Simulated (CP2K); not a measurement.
# AlHOF (SMILES [OH][Al][F]) at MNDO, part 2 of 2

CP2K 2026.2.

**3. The quartet at the same level**

job.inp

```
&GLOBAL
  PROJECT_NAME job
  RUN_TYPE ENERGY
  PRINT_LEVEL MEDIUM
&END GLOBAL
&FORCE_EVAL
  METHOD QS
  &DFT
    MULTIPLICITY 4
    LSD T
    &QS
      METHOD MNDO
      EPS_DEFAULT 1.0E-10
      &SE
        &COULOMB
          CUTOFF [angstrom] 50
          RC_RANGE [angstrom] 0
        &END COULOMB
        &EXCHANGE
          CUTOFF [angstrom] 50
          RC_RANGE [angstrom] 0
        &END EXCHANGE
      &END SE
    &END QS
    &POISSON
      PERIODIC NONE
      POISSON_SOLVER ANALYTIC
    &END POISSON
    &SCF
      SCF_GUESS ATOMIC
      EPS_SCF 1.0E-06
      MAX_SCF 80
      ADDED_MOS 2
      &DIAGONALIZATION
        ALGORITHM STANDARD
      &END DIAGONALIZATION
      &MIXING
        METHOD DIRECT_P_MIXING
        ALPHA 0.4
      &END MIXING
    &END SCF
    &PRINT
      &MOMENTS
        PERIODIC F
        REFERENCE COM
        MAX_MOMENT 1
      &END MOMENTS
      &MO ON
        ENERGIES T
        OCCUPATION_NUMBERS T
        NDIGITS 6
        &EACH
          QS_SCF 0
        &END EACH
        ADD_LAST NUMERIC
      &END MO
      &HIRSHFELD OFF
      &END HIRSHFELD
    &END PRINT
  &END DFT
  &SUBSYS
    &CELL
      ABC 10.1 11 10.2
      PERIODIC NONE
    &END CELL
    &COORD
      O     -0.506270     0.699430    -0.520320
      Al     0.224220    -0.460130     0.405330
      F      1.206280    -1.600630     1.172170
      H     -0.924230     1.361330    -1.057170
    &END COORD
    &TOPOLOGY
      &CENTER_COORDINATES
      &END CENTER_COORDINATES
    &END TOPOLOGY
  &END SUBSYS
&END FORCE_EVAL
```

On the command line:

```sh
$ OMP_NUM_THREADS=1 cp2k.psmp -i job.inp > job.out 2>&1
```

Log:

```text
CP2K| version string:                                       CP2K version 2026.2
 CP2K| Input file name                                                   job.inp

 GLOBAL| Basis set file name                                           BASIS_SET
 GLOBAL| Potential file name                                           POTENTIAL
 GLOBAL| Coordinate file name                                      __STD_INPUT__
 GLOBAL| Method name                                                        CP2K
 GLOBAL| Project name                                                        job
 GLOBAL| Run type                                                         ENERGY
 GLOBAL| FFT library                                                       FFTW3
 GLOBAL| Diagonalization library                                       ScaLAPACK
 GLOBAL| Global print level                                               MEDIUM
 GLOBAL| Total number of message passing processes                             1
 GLOBAL| Number of threads for this process                                    1
 GLOBAL| CPU model name                                 Intel(R) Xeon(R) 6975P-C

 CELL| Volume [angstrom^3]:                                          1133.220000
 CELL| Vector a [angstrom]:      10.100     0.000     0.000   |a| =    10.100000
 CELL| Vector b [angstrom]:       0.000    11.000     0.000   |b| =    11.000000
 CELL| Vector c [angstrom]:       0.000     0.000    10.200   |c| =    10.200000
 CELL| Angle (b,c), alpha [degree]:                                    90.000000
 CELL| Angle (a,c), beta  [degree]:                                    90.000000
 CELL| Angle (a,b), gamma [degree]:                                    90.000000
 CELL| Numerically orthorhombic:                                             YES
 CELL| Periodicity                                                          NONE

 GENERATE|  Preliminary Number of Bonds generated:                             0
 GENERATE|  Achieved consistency in connectivity generation.

                                   2008 - 2015

 SEMIEMPIRICAL|                             Coulomb Integral cutoff/taper values
 SEMIEMPIRICAL| Cutoff [a.u.]                                             94.486
 SEMIEMPIRICAL| Taper  [a.u.]                                             94.486
 SEMIEMPIRICAL| Range  [a.u.]                                              0.000

 SEMIEMPIRICAL|                            Exchange Integral cutoff/taper values
 SEMIEMPIRICAL| Cutoff [a.u.]                                             94.486
 SEMIEMPIRICAL| Taper  [a.u.]                                             94.486
 SEMIEMPIRICAL| Range  [a.u.]                                              0.000

 ATOMIC KIND INFORMATION

  1. Atomic kind: O                                     Number of atoms:       1

     Orbital Basis Set                                             Oxygen_STO-6G

       Number of orbital shell sets:                                           2
       Number of orbital shells:                                               2
       Number of primitive Cartesian functions:                               12
       Number of Cartesian basis functions:                                    4
       Number of spherical basis functions:                                    4
       Norm type:                                                              2

     AE Potential information for                                         Oxygen
       Gaussian exponent of the core charge distribution:               3.753049
       Electronic configuration (s p d ...):                       2   4   0   0

  2. Atomic kind: Al                                    Number of atoms:       1

     Orbital Basis Set                                          Aluminium_STO-6G

       Number of orbital shell sets:                                           2
       Number of orbital shells:                                               2
       Number of primitive Cartesian functions:                               12
       Number of Cartesian basis functions:                                    4
       Number of spherical basis functions:                                    4
       Norm type:                                                              2

     AE Potential information for                                      Aluminium
       Gaussian exponent of the core charge distribution:               1.436369
       Electronic configuration (s p d ...):                       2   1   0   0

  3. Atomic kind: F                                     Number of atoms:       1

     Orbital Basis Set                                           Fluorine_STO-6G

       Number of orbital shell sets:                                           2
       Number of orbital shells:                                               2
       Number of primitive Cartesian functions:                               12
       Number of Cartesian basis functions:                                    4
       Number of spherical basis functions:                                    4
       Norm type:                                                              2

     AE Potential information for                                       Fluorine
       Gaussian exponent of the core charge distribution:               3.858025
       Electronic configuration (s p d ...):                       2   5   0   0

  4. Atomic kind: H                                     Number of atoms:       1

     Orbital Basis Set                                           Hydrogen_STO-6G

       Number of orbital shell sets:                                           1
       Number of orbital shells:                                               1
       Number of primitive Cartesian functions:                                6
       Number of Cartesian basis functions:                                    1
       Number of spherical basis functions:                                    1
       Norm type:                                                              2

     AE Potential information for                                       Hydrogen
       Gaussian exponent of the core charge distribution:              12.500000
       Electronic configuration (s p d ...):                       1   0   0   0

 MOLECULE KIND INFORMATION

 All atoms are their own molecule, skipping detailed information

 TOTAL NUMBERS AND MAXIMUM NUMBERS

  Total number of            - Atomic kinds:                                   4
                             - Atoms:                                          4
                             - Shell sets:                                     7
                             - Shells:                                         7
                             - Primitive Cartesian functions:                 42
                             - Cartesian basis functions:                     13
                             - Spherical basis functions:                     13

  Maximum angular momentum of the orbital basis functions:                     1

 MODULE QUICKSTEP: ATOMIC COORDINATES IN ANGSTROM

   Atom Kind Element         X             Y             Z       Z(eff)     Mass
      1    1 O     8      4.402705      6.319080      4.522180   6.0000  15.9994
      2    2 Al   13      5.133195      5.159520      5.447830   3.0000  26.9815
      3    3 F     9      6.115255      4.019020      6.214670   7.0000  18.9984
      4    4 H     1      3.984745      6.980980      3.985330   1.0000   1.0079

 SCF PARAMETERS         Density guess:                                    ATOMIC
                        --------------------------------------------------------
                        max_scf:                                              80
                        max_scf_history:                                       0
                        max_diis:                                              4
                        --------------------------------------------------------
                        eps_scf:                                        1.00E-06
                        eps_scf_history:                                0.00E+00
                        eps_diis:                                       1.00E-01
                        eps_eigval:                                     1.00E-05
                        --------------------------------------------------------
                        level_shift [a.u.]:                             0.000000
                        added MOs                                         2    2
                        --------------------------------------------------------
                        Mixing method:                           DIRECT_P_MIXING
                        --------------------------------------------------------
                        No outer SCF

 PW_GRID| Information for grid number                                          1
 PW_GRID| Cutoff [a.u.]                                                      1.0
 PW_GRID| spherical cutoff:                                                   NO
 PW_GRID|   Bounds   1             -4       4                Points:           9
 PW_GRID|   Bounds   2             -4       4                Points:           9
 PW_GRID|   Bounds   3             -4       4                Points:           9
 PW_GRID| Volume element (a.u.^3)   10.49         Volume (a.u.^3)      7647.3477
 PW_GRID| Grid span                                                    FULLSPACE

 POISSON| Solver                                                        ANALYTIC
 POISSON| Periodicity                                                       NONE

 Extrapolation method: initial_guess

 Spin 1

 Number of electrons:                                                         10
 Number of occupied orbitals:                                                 10
 Number of molecular orbitals:                                                12

 Spin 2

 Number of electrons:                                                          7
 Number of occupied orbitals:                                                  7
 Number of molecular orbitals:                                                 9

 Number of orbital functions:                                                 13
 Number of independent orbital functions:                                     13

 SCF WAVEFUNCTION OPTIMIZATION

  Step     Update method      Time    Convergence         Total energy    Change
  ------------------------------------------------------------------------------
     1 P_Mix/Diag. 0.40E+00    0.0     0.58609860       -28.7933232836 -2.88E+01
     2 P_Mix/Diag. 0.40E+00    0.0     0.33124003       -29.7459407020 -9.53E-01
     3 P_Mix/Diag. 0.40E+00    0.0     0.18674170       -30.4200488773 -6.74E-01
     4 P_Mix/Diag. 0.40E+00    0.0     0.11358078       -30.8663695479 -4.46E-01
     5 P_Mix/Diag. 0.40E+00    0.0     0.06984218       -31.1514195334 -2.85E-01
     6 DIIS/Diag.  0.41E-02    0.0     0.04841640       -31.3296762371 -1.78E-01
     7 DIIS/Diag.  0.74E-03    0.0     0.00103368       -31.6111704949 -2.81E-01
     8 DIIS/Diag.  0.49E-03    0.0     0.00432591       -31.6111810282 -1.05E-05
     9 DIIS/Diag.  0.99E-03    0.0     0.00500869       -31.6111684930  1.25E-05
    10 DIIS/Diag.  0.10E-02    0.0     0.00269321       -31.6111627685  5.72E-06
    11 DIIS/Diag.  0.56E-04    0.0     0.00030562       -31.6111955701 -3.28E-05
    12 DIIS/Diag.  0.45E-04    0.0     0.00042371       -31.6111957293 -1.59E-07
    13 DIIS/Diag.  0.50E-04    0.0     0.00021806       -31.6111958705 -1.41E-07
    14 DIIS/Diag.  0.51E-04    0.0     0.00081008       -31.6111959373 -6.68E-08
    15 DIIS/Diag.  0.47E-04    0.0     0.00764648       -31.6111956960  2.41E-07
    16 DIIS/Diag.  0.20E-04    0.0     0.00424122       -31.6111940929  1.60E-06
    17 DIIS/Diag.  0.92E-05    0.0     0.00127402       -31.6111937246  3.68E-07
    18 DIIS/Diag.  0.57E-05    0.0     0.00013737       -31.6111936876  3.70E-08
    19 DIIS/Diag.  0.49E-05    0.0     0.00002616       -31.6111936865  1.17E-09
    20 DIIS/Diag.  0.47E-05    0.0     0.00002237       -31.6111936872 -7.86E-10
    21 DIIS/Diag.  0.47E-05    0.0     0.00007218       -31.6111936879 -6.28E-10
    22 DIIS/Diag.  0.47E-05    0.0     0.00002301       -31.6111936899 -2.00E-09
    23 DIIS/Diag.  0.47E-05    0.0     0.00006640       -31.6111936907 -7.96E-10
    24 DIIS/Diag.  0.47E-05    0.0     0.00006603       -31.6111936925 -1.80E-09
    25 DIIS/Diag.  0.47E-05    0.0     0.00005900       -31.6111936943 -1.86E-09
    26 DIIS/Diag.  0.47E-05    0.0     0.00002420       -31.6111936926  1.68E-09
    27 DIIS/Diag.  0.47E-05    0.0     0.00002451       -31.6111936933 -6.92E-10
    28 DIIS/Diag.  0.47E-05    0.0     0.00001398       -31.6111936940 -6.68E-10
    29 DIIS/Diag.  0.47E-05    0.0     0.00000092       -31.6111936944 -3.85E-10

  *** SCF run converged in    29 steps ***

  Core-core repulsion energy [eV]:                            558.26786820328630
  Core Hamiltonian energy [eV]:                             -1439.48499728867569
  Two-electron integral energy [eV]:                           42.06560660713970
  Electronic energy [eV]:                                   -1418.45219398510585

  Total energy [eV]:                                         -860.18432578181944

  Atomic reference energy [eV]:                               860.05087409690248
  Heat of formation [kcal/mol]:                                -3.07746920710180

 MO| ALPHA EIGENVALUES AND OCCUPATION NUMBERS
 MO|
 MO|  Index      Eigenvalue [a.u.]        Eigenvalue [eV]             Occupation
 MO|      1              -1.594504             -43.388660               1.000000
 MO|      2              -1.484444             -40.393788               1.000000
 MO|      3              -0.796895             -21.684606               1.000000
 MO|      4              -0.638095             -17.363450               1.000000
 MO|      5              -0.589154             -16.031698               1.000000
 MO|      6              -0.532825             -14.498911               1.000000
 MO|      7              -0.500491             -13.619050               1.000000
 MO|      8              -0.488741             -13.299331               1.000000
 MO|      9              -0.304333              -8.281329               1.000000
 MO|     10              -0.191881              -5.221355               1.000000
 MO|     11               0.001223               0.033287               0.000000
 MO|     12               0.102416               2.786882               0.000000
 MO| Sum:                                                              10.000000
 MO| E(Fermi):           -0.191881 a.u.         -5.221355 eV
 MO| Band gap:            0.193105 a.u.          5.254642 eV

 MO| BETA EIGENVALUES AND OCCUPATION NUMBERS
 MO|
 MO|  Index      Eigenvalue [a.u.]        Eigenvalue [eV]             Occupation
 MO|      1              -1.493447             -40.638747               1.000000
 MO|      2              -1.422039             -38.695646               1.000000
 MO|      3              -0.756148             -20.575845               1.000000
 MO|      4              -0.539252             -14.673780               1.000000
 MO|      5              -0.514437             -13.998541               1.000000
 MO|      6              -0.480516             -13.075495               1.000000
 MO|      7              -0.476436             -12.964486               1.000000
 MO|      8              -0.117542              -3.198469               0.000000
 MO|      9               0.010719               0.291692               0.000000
 MO| Sum:                                                               7.000000
 MO| E(Fermi):           -0.476436 a.u.        -12.964486 eV
 MO| Band gap:            0.358895 a.u.          9.766017 eV

 POPULATION ANALYSIS

 # Atom  Element  Kind  Atomic population (alpha,beta)   Net charge  Spin moment
      1     O        1           3.550053     2.400195     0.049752     1.149859
      2     Al       2           2.270645     0.603552     0.125803     1.667094
      3     F        3           3.750072     3.630658    -0.380730     0.119414
      4     H        4           0.429229     0.365596     0.205175     0.063633
 # Total charge and spin        10.000000     7.000000    -0.000000

 SE_DIPOLE| Dipole type                                             non-periodic
 SE_DIPOLE| Moment [a.u.]           0.99180190      -1.54886024       1.23276291
 SE_DIPOLE| Moment [Debye]          2.52090875      -3.93680966       3.13337048
 SE_DIPOLE| Derivative [a.u.]       0.00000000       0.00000000       0.00000000

 ENERGY| Total FORCE_EVAL ( QS ) energy [hartree]            -31.611193694383431

 MEMORY| Estimated peak process memory [MiB]                                 187

 -------------------------------------------------------------------------------
 ----                             MULTIGRID INFO                            ----
 -------------------------------------------------------------------------------
 total grid count     :          1806              cutoff [a.u.]            1.00

 -------------------------------------------------------------------------------
 -                                                                             -
 -                                T I M I N G                                  -
 -                                                                             -
 -------------------------------------------------------------------------------
 SUBROUTINE                       CALLS  ASD         SELF TIME        TOTAL TIME
                                MAXIMUM       AVERAGE  MAXIMUM  AVERAGE  MAXIMUM
 CP2K                                 1  1.0    0.004    0.004    0.077    0.077
 qs_energies                          1  2.0    0.000    0.000    0.068    0.068
 scf_env_do_scf                       1  3.0    0.000    0.000    0.067    0.067
 scf_env_do_scf_inner_loop           29  4.0    0.002    0.002    0.067    0.067
 qs_scf_new_mos                      29  5.0    0.000    0.000    0.051    0.051
 calculate_dm_sparse                 58  6.0    0.000    0.000    0.032    0.032
 cp_dbcsr_plus_fm_fm_t               58  7.0    0.000    0.000    0.032    0.032
 dbcsr_multiply_generic              58  8.0    0.001    0.001    0.024    0.024
 make_m2s                           116  9.0    0.001    0.001    0.014    0.014
 qs_ks_update_qs_env                 29  5.0    0.000    0.000    0.012    0.012
 rebuild_ks_matrix                   29  6.0    0.000    0.000    0.011    0.011
 build_se_fock_matrix                29  7.0    0.000    0.000    0.011    0.011
 build_fock_matrix_coulomb           29  8.0    0.001    0.001    0.009    0.009
 dbcsr_complete_redistribute        174  8.3    0.003    0.003    0.008    0.008
 dbcsr_finalize                    1005 10.3    0.002    0.002    0.007    0.007
 -------------------------------------------------------------------------------

 -------------------------------------------------------------------------------
```

Run time: 1 s. Hardware: 1 thread of Intel Xeon 6975P-C (Granite Rapids), shared host; peak memory 0.18 GiB.

**4. Summary of results**

The summary covers parts 1 to 2.

Level: MNDO.

| quantity | value |
| --- | --- |
| doublet: total energy | -31.79774 Eh |
| doublet: dipole moment | 2.33 D |
| doublet: HOMO energy (highest over α and β) | -6.86 eV |
| doublet: LUMO energy (lowest over α and β) | 0.98 eV |
| doublet: heat of formation | -120.1 kcal/mol |
| quartet: total energy | -31.61119 Eh |
| quartet: dipole moment | 5.63 D |
| quartet: HOMO energy (highest over α and β) | -5.22 eV |
| quartet: LUMO energy (lowest over α and β) | -3.20 eV |
| quartet: heat of formation | -3.1 kcal/mol |
| vertical energy of the quartet above the doublet | 5.076 eV |

In words: At this shape the quartet lies 5.08 eV (490 kJ/mol) above the doublet.
